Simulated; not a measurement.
Input file:

```yaml
crystal:
  periodic: [false, false, false]
  atoms:
    - {symbol: O, position_ang: [0.000000, 0.000000, 0.000000]}
    - {symbol: F, position_ang: [0.000000, 0.000000, 1.208300]}
basis:
  gaussian: {orbitals: aug-cc-pVTZ}
total_charge: 1
correlation: {method: fci, electrons: all, diis_vectors: 4}
output: {forces: true}
```

```sh
$ dft run in.yaml --threads 1 --pin off --events-out ev --progress --plain --max-ram 2393MiB
```

Problem. How does this run end?

Solution. Refused. The settings were drawn as a stress test.
```
Error: "diis_vectors" apply only to coupled cluster; leave them out
```

Cost: the calculation behind this (2 atoms in its input) lasted 0.03 s of wall time on one thread of Arm Neoverse V2. The host was shared, so the time is rough. The program was a development build.
